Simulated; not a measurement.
One group Y is varied and pulled off as a radical: Y-SnCl3. All species are isolated molecules in the gas phase. Each species was relaxed from one start; no search for lower structures was made at this level. In the def2 sets, heavy atoms carry core potentials. Strings in code marks are SMILES. Quantity: electronic energy of homolysis of the metal–ligand bond (relaxed doublet parts, no counterpoise, zero-point or spin–orbit term). Level 1: PBE-D3(BJ)/def2-TZVP // PBE0-D3(BJ)/def2-SVP. Level 2: B3LYP-D3(BJ)/def2-TZVP // PBE0-D3(BJ)/def2-SVP. B3LYP has the VWN-RPA correlation part, as in Gaussian.

```tsv
case	level 1 (kcal/mol)	level 2 (kcal/mol)
trifluoromethyl: `F[C](F)(F)[Sn]([Cl])([Cl])[Cl]`	52.3	50.8
benzyl: `[Cl][Sn]([Cl])([Cl])[CH2]c1ccccc1` (Sn–C–C–C torsion 89°)	52.5	51.8
tert-butyl: `C[C](C)(C)[Sn]([Cl])([Cl])[Cl]`	57.5	57.3
isopropyl: `C[CH](C)[Sn]([Cl])([Cl])[Cl]`	59.7	59.0
2,2,2-trifluoroethyl: `FC(F)(F)[CH2][Sn]([Cl])([Cl])[Cl]`	61.3	withheld
n-butyl: `CCC[CH2][Sn]([Cl])([Cl])[Cl]` (C–C–C–C torsion 180°, C–C–C–Sn torsion -180°)	63.6	62.5
vinyl: `C=[CH][Sn]([Cl])([Cl])[Cl]`	70.6	70.1
```

Problem. Fit level 2 = a + b·x to the 6 complete rows by least squares, with x = level 1 in kcal/mol. Give a, b and the rms residual, and predict the withheld value.

Solution. Means of the 6 rows: x̄ = 59.367, ȳ = 58.583 kcal/mol. Σ(x − x̄)² = 244.79 and Σ(x − x̄)(y − ȳ) = 250.07, so b = 1.022 and a = ȳ − b·x̄ = -2.09 kcal/mol. The rms residual is 0.39 kcal/mol. At x = 61.3 the line gives 60.6 kcal/mol. The run for 2,2,2-trifluoroethyl: `FC(F)(F)[CH2][Sn]([Cl])([Cl])[Cl]` gave 60.1 kcal/mol, so the line is off by 0.5 kcal/mol, within twice the rms residual.

Codes: unnamed code.
